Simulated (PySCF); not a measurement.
Species: allylamine, C₃H₇N.
Numbering: `[CH2:1]=[CH:2][CH2:3][NH2:4]` (hydrogens: H5, H6 on C1; H7 on C2; H8, H9 on C3; H10, H11 on N4)

Method used: PySCF 2.14.0, PBE0-D3(BJ)/def2-TZVP geometry optimisation, gas phase.

Question: Give the optimised bond lengths and angles.

Answer: 
```csv
bond,length (Å)
C1=C2,1.325
C2–C3,1.492
C3–N4,1.456
C1–H5,1.084
C1–H6,1.086
C2–H7,1.088
"C3–H8, C3–H9",1.099
"N4–H10, N4–H11",1.012
```

Bonds in one row agree within 0.01 Å and their mean is given. A selection of angles:
```csv
angle,degrees
C2–C1–H5,121.5
C2–C1–H6,121.4
H5–C1–H6,117.1
C1–C2–C3,124.5
C1–C2–H7,120.2
C3–C2–H7,115.3
C2–C3–N4,110.1
C2–C3–H8,108.8
N4–C3–H8,107.3
N4–C3–H9,114.5
H8–C3–H9,106.8
C3–N4–H10,110.8
C3–N4–H11,110.2
H10–N4–H11,107.5
```

Torsions: C1–C2–C3–N4 -125° (anticlinal). The mirror-image conformer, all signs reversed, is as good.

Of the pairs four or more bonds apart, H6···H9 is among the closest relative to their van der Waals radii: 2.40 Å, 100 % of the sum of Bondi's values. The 2 C–C bonds span 1.325 Å (C1=C2, drawn double) to 1.492 Å (C2–C3, drawn single), a spread of 0.167 Å. N4 (primary amine nitrogen) is pyramidal (angles 110.8°, 110.2° and 107.5°, sum 328.5°, 0.37 Å off the plane of its three neighbours).

Point group: C1 (no symmetry element, even within 0.4 Å). Stationary, but not proved a minimum. The numbers are those of one conformer (C1–C2–C3–N4 -125°, C2–C3–N4–H -174° and 67°).

On Arm Neoverse V1, one thread, no GPU, shared host with 32 logical CPUs at a one-minute load of 14, this took 32 s wall and 0.72 GiB of memory at its peak. These figures are those of the optimisation.
